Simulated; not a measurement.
Relaxation of C$_{2}$H$_{4}$FNS (9 atoms, charge 0, multiplicity 1), to a largest force component of 0.015 eV/Å in at most 40 steps.

The calculation used RKS B3LYP-D4/6-31G* in the program.

```xyz
9
Properties=species:S:1:pos:R:3
N -1.278 -0.283 0.224
C -0.088 0.218 0.542
S 0.156 0.954 2.000
C 1.077 0.037 -0.494
F 0.530 -0.604 -1.628
H -1.494 -0.669 -0.686
H -2.074 -0.138 0.863
H 1.845 -0.574 -0.086
H 1.414 1.013 -0.753
```

Where does it end, and by what steps?

The run converged. After 6 steps the energy has fallen by 0.170 eV; H6 moved furthest, 0.10 Å.

| step | energy less start (eV) | largest force component (eV/Å) | accepted |
| --- | --- | --- | --- |
| 0 | 0.0000 | 3.136 | yes |
| 1 | -0.1407 | 0.908 | yes |
| 2 | -0.1618 | 0.355 | yes |
| 3 | -0.1683 | 0.123 | yes |
| 4 | -0.1693 | 0.054 | yes |
| 5 | -0.1697 | 0.051 | yes |
| 6 | -0.1698 | 0.005 | yes |

```xyz
9
Properties=species:S:1:pos:R:3
N -1.286 -0.250 0.196
C -0.093 0.225 0.567
S 0.252 0.964 2.012
C 0.993 0.036 -0.474
F 0.501 -0.601 -1.617
H -1.397 -0.686 -0.710
H -2.075 -0.172 0.823
H 1.798 -0.574 -0.053
H 1.396 1.011 -0.762
```

Whether the end is a true minimum wasn't checked by a vibrational analysis.

Run time: 27 s on 1 thread of Arm Neoverse V2, on a shared host, peak memory 0.17 GiB.
